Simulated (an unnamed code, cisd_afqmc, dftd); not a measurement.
Species: C2H2N, charge 0, doublet. C2H2N (SMILES C([CH2])#N, doublet).
B3LYP-D3(BJ)/def2-TZVP minimum from the unnamed code:
```xyz
5

C     -0.0090    -0.1659    -1.1772
C      0.0014     0.0261     0.1854
N      0.0103     0.1888     1.3399
H      0.9204    -0.2159    -1.7250
H     -0.9467    -0.2673    -1.7035
```
Charge 0, spin multiplicity 2.

Wanted: enthalpy of formation at 298 K (by atomisation, with harmonic B3LYP-D3(BJ) thermal terms and the atoms' measured values of the G2/97 table; no spin-orbit terms), in kcal/mol. Open shells are spin-unrestricted; no spin-orbit coupling. Correlated methods leave the cores frozen. Rows without X2C or -DK are non-relativistic. AFQMC/CISD: phaseless, guided by CISD from CCSD amplitudes; bars are statistical, one sigma. Outlying blocks are dropped, and bars are widened where a walk drifts. Over all cases where full CI ran beside it in this data, AFQMC minus full CI had a median of +0.1 mEh and passed +0.4 mEh in a tenth of the cases. CBS(X,Y): correlation extrapolated as X^-3, Hartree-Fock from the larger set (Q,5: extrapolated as (X+1)exp(-9√X)). A bracket is a step between two methods taken in the basis named. Functionals run without relativity, which enters their misses. Double hybrids freeze cores in their MP2 part. 'core' is core correlation in cc-pwCVTZ, 'X2C' scalar relativity in cc-pVTZ-DK, both at CCSD(T). Where a partner has so few electrons that a lower coupled-cluster level is exact, that level stands in. The UHF reference of C2H2N ([CH2]C#N, doublet) is spin-contaminated (<S^2> up to 0.19 over the pure value in the sets run).

```
level                                                                                   program  enthalpy of formation at 298 K (kcal/mol)  difference against the last row
--------------------------------------------------------------------------  -------------------  -----------------------------------------  -------------------------------
HF/CBS(cc-pVQZ,cc-pV5Z)                                                                 unnamed                                      216.2                            154.2
r2SCAN-D3(BJ)/def2-TZVPD                                                        unnamed + dftd3                                       57.9                             -4.1
PBE0/def2-TZVPD                                                                         unnamed                                       56.0                             -6.0
B2PLYP-D4/def2-TZVPD                                                            unnamed + dftd4                                       62.7                              0.7
MP2/CBS(aug-cc-pVTZ,aug-cc-pVQZ)                                                        unnamed                                       59.7                             -2.3
CCSD(T)/cc-pVTZ                                                                         unnamed                                       80.3                             18.3
CCSD(T)/CBS(cc-pVTZ,cc-pVQZ)                                                            unnamed                                       65.2                              3.2
CCSDT(Q)/cc-pVDZ                                                                        unnamed                                      107.8                             45.8
AFQMC/CISD/cc-pVDZ                                                                   cisd_afqmc                                108.2 ± 0.3                             46.2
CCSD(T)/CBS(cc-pVQZ,cc-pV5Z) + [AFQMC/CISD - CCSD(T)]/cc-pVDZ + core + X2C  unnamed + cisd_afqmc                                 62.3 ± 0.3                              0.3
CCSD(T)/CBS(cc-pVQZ,cc-pV5Z) + [CCSDT(Q) - CCSD(T)]/cc-pVDZ + core + X2C                unnamed                                       62.0                              0.0
```
